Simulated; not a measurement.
Input (B3LYP-D3(BJ)/def2-TZVP):

Input:
```yaml
crystal:
  periodic: [false, false, false]
  atoms:
    - {symbol: C, position_ang: [-0.66414383, 0.58806425, 0.00694018]}
    - {symbol: O, position_ang: [-0.33840954, 1.78322527, 0.04150753]}
    - {symbol: O, position_ang: [-1.79931042, 0.09153256, -0.02942024]}
    - {symbol: C, position_ang: [0.53090773, -0.45364210, 0.01167063]}
    - {symbol: H, position_ang: [1.48799952, 0.06574798, -0.00303163]}
    - {symbol: H, position_ang: [0.46407795, -1.07134903, 0.90712933]}
    - {symbol: H, position_ang: [0.45020137, -1.10145962, -0.86084208]}
basis:
  gaussian:
    orbitals: def2-TZVP
hamiltonian:
  xc: b3lyp
  dispersion: d3bj
total_charge: -1
relax: {f_tol: 0.002, max_steps: 150}
```

Output:

```
Functional definition: B3LYP
integrals: 0.04 GiB planned
794 factors; their error is unknown
mean field: 0.49 GiB planned
mean field evaluation 1: about -6217.1654 eV, gradient 4.6e1 eV
mean field evaluation 2: about -6213.5377 eV, gradient 6.5e1 eV
mean field evaluation 4: about -6221.0733 eV, gradient 2.4e0 eV
mean field evaluation 8: about -6221.0824 eV, gradient 1.9e-1 eV
mean field evaluation 16: about -6221.0861 eV, gradient 7.2e-5 eV
mean field -6221.08609346 eV, -228.6206971309 hartree, gradient 2.5e-5 eV, S^2 0.000000; 0 other end points of the search recorded, 0 dependent functions left out
the calculation of the forces begins
reference -6221.08630643 eV, -228.6207049574 hartree; 16, 16 occupied and 126, 126 virtual orbitals, 794 factors
relax step   1: F+E_penalty+E_count = -6221.25477952 eV  Δ(F+E_penalty+E_count) = +0.000e0 eV  max|allowed force component| = 8.153e-1 eV/Å  Δτ_max = 0.0000 Å  (28 SCF iters, accepted)
these checks for a lower state are left out or cut short: starts, cluster_reference, orbital_swaps, neighbouring_geometries, increment
integrals: 0.04 GiB planned
794 factors; their error is unknown
mean field: 0.49 GiB planned
mean field -6221.10003341 eV, -228.6212094146 hartree, gradient 1.0e-5 eV, S^2 0.000000; 0 other end points of the search recorded, 0 dependent functions left out
the calculation of the forces begins
reference -6221.10024676 eV, -228.6212172553 hartree; 16, 16 occupied and 126, 126 virtual orbitals, 794 factors
relax step   2: F+E_penalty+E_count = -6221.26863977 eV  Δ(F+E_penalty+E_count) = -1.386e-2 eV  max|allowed force component| = 2.943e-1 eV/Å  Δτ_max = 0.0125 Å  (33 SCF iters, accepted)
these checks for a lower state are left out or cut short: starts, cluster_reference, orbital_swaps, neighbouring_geometries, increment
integrals: 0.04 GiB planned
794 factors; their error is unknown
mean field: 0.49 GiB planned
mean field evaluation 32: about -6221.0969 eV, gradient 1.0e-5 eV
mean field -6221.09690407 eV, -228.6210944137 hartree, gradient 1.0e-5 eV, S^2 0.000000; 0 other end points of the search recorded, 0 dependent functions left out
the calculation of the forces begins
reference -6221.09711746 eV, -228.6211022554 hartree; 16, 16 occupied and 126, 126 virtual orbitals, 794 factors
relax step   3: F+E_penalty+E_count = -6221.26567345 eV  Δ(F+E_penalty+E_count) = +2.966e-3 eV  max|allowed force component| = 5.149e-1 eV/Å  Δτ_max = 0.0216 Å  (33 SCF iters, rejected (line search))
these checks for a lower state are left out or cut short: starts, cluster_reference, orbital_swaps, neighbouring_geometries, increment
integrals: 0.04 GiB planned
794 factors; their error is unknown
mean field: 0.49 GiB planned
mean field -6221.10306634 eV, -228.6213208730 hartree, gradient 1.1e-5 eV, S^2 0.000000; 0 other end points of the search recorded, 0 dependent functions left out
the calculation of the forces begins
reference -6221.10327963 eV, -228.6213287110 hartree; 16, 16 occupied and 126, 126 virtual orbitals, 794 factors
relax step   4: F+E_penalty+E_count = -6221.27181570 eV  Δ(F+E_penalty+E_count) = -3.176e-3 eV  max|allowed force component| = 2.434e-2 eV/Å  Δτ_max = 0.0086 Å  (34 SCF iters, accepted)
these checks for a lower state are left out or cut short: starts, cluster_reference, orbital_swaps, neighbouring_geometries, increment
integrals: 0.04 GiB planned
794 factors; their error is unknown
mean field: 0.49 GiB planned
mean field -6221.10299310 eV, -228.6213181814 hartree, gradient 1.1e-5 eV, S^2 0.000000; 0 other end points of the search recorded, 0 dependent functions left out
the calculation of the forces begins
reference -6221.10320636 eV, -228.6213260185 hartree; 16, 16 occupied and 126, 126 virtual orbitals, 794 factors
relax step   5: F+E_penalty+E_count = -6221.27177193 eV  Δ(F+E_penalty+E_count) = +4.377e-5 eV  max|allowed force component| = 3.046e-2 eV/Å  Δτ_max = 0.0032 Å  (34 SCF iters, rejected (line search))
these checks for a lower state are left out or cut short: starts, cluster_reference, orbital_swaps, neighbouring_geometries, increment
integrals: 0.04 GiB planned
794 factors; their error is unknown
mean field: 0.49 GiB planned
mean field -6221.10307031 eV, -228.6213210187 hartree, gradient 1.1e-5 eV, S^2 0.000000; 0 other end points of the search recorded, 0 dependent functions left out
the calculation of the forces begins
reference -6221.10328358 eV, -228.6213288563 hartree; 16, 16 occupied and 126, 126 virtual orbitals, 794 factors
relax step   6: F+E_penalty+E_count = -6221.27183056 eV  Δ(F+E_penalty+E_count) = -1.485e-5 eV  max|allowed force component| = 1.074e-3 eV/Å  Δτ_max = 0.0009 Å  (34 SCF iters, accepted)
integrals: 0.04 GiB planned
794 factors; their error is unknown
mean field: 0.49 GiB planned
mean field evaluation 64: about -6221.0912 eV, gradient 2.3e0 eV
mean field -6221.10307031 eV, -228.6213210187 hartree, gradient 1.1e-5 eV, S^2 0.000000; 1 other end points of the search recorded, 0 dependent functions left out
the calculation of the forces begins
reference -6221.10328358 eV, -228.6213288563 hartree; 16, 16 occupied and 126, 126 virtual orbitals, 794 factors
Total energy: -6221.27204383 eV, -228.6275306811 hartree
Atom 0 at    -0.654783     0.585653     0.006363 Å, force    -0.000742     0.000498    -0.000031 eV/Å
Atom 1 at    -0.334749     1.795355     0.041916 Å, force     0.000024     0.000216    -0.000136 eV/Å
Atom 2 at    -1.796271     0.070840    -0.028477 Å, force     0.000797    -0.000309     0.000180 eV/Å
Atom 3 at     0.525430    -0.439276     0.010784 Å, force    -0.001074    -0.000740     0.000279 eV/Å
Atom 4 at     1.496293     0.060658    -0.002139 Å, force     0.000562    -0.000211     0.000074 eV/Å
Atom 5 at     0.454354    -1.070375     0.902291 Å, force     0.000138     0.000272    -0.000371 eV/Å
Atom 6 at     0.441049    -1.100736    -0.856784 Å, force     0.000295     0.000274     0.000005 eV/Å
Dipole moment:     0.546898    -0.472282     0.002360 e Å
```
